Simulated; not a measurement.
Candidate structures of SiC, relaxed level by level: 2H-SiC; 3C-SiC; SiC (P6₃mc, No. 186, 12 atoms in the cell); SiC (model structure, started from the alpha GeTe type, Fm-3m, No. 225, 2 atoms in the cell). Levels: PBEsol (plane waves, PAW), r²SCAN (plane waves, PAW).

Q: Rank the structures in energy at 0 K, level by level.

A: Lowest: PBEsol, SiC (P6₃mc, No. 186, 12 atoms in the cell) (within 10 meV/atom of 3C-SiC and 2H-SiC, too close to call); r²SCAN, SiC (P6₃mc, No. 186, 12 atoms in the cell) (within 10 meV/atom of 3C-SiC and 2H-SiC, too close to call). Energies above the lowest of these candidates, meV/atom:

| structure | PBEsol | r²SCAN |
|---|---|---|
| SiC (P6₃mc, No. 186, 12 atoms in the cell) | 0 | 0 |
| 3C-SiC | 1 | 0 |
| 2H-SiC | 3 | 4 |
| SiC (model structure, started from the alpha GeTe type, Fm-3m, No. 225, 2 atoms in the cell) | 657 | 824 |

Started from a published cell: SiC (P6₃mc, No. 186, 12 atoms in the cell), which is 6H-SiC. 2H-SiC and 3C-SiC were started from the wurtzite and zincblende prototypes.

Static-lattice energies; unlike cells have unlike k meshes, which leaves some meV/atom of uncertainty, and other structures than these can lie lower.

Note: the relaxation could not lower the start's symmetry, so the cell can be a saddle point above a distorted one.

A model structure was made by putting elements into a prototype or built by hand; it is no filed structure, need not be a known phase, and can be a saddle point held by its symmetry.
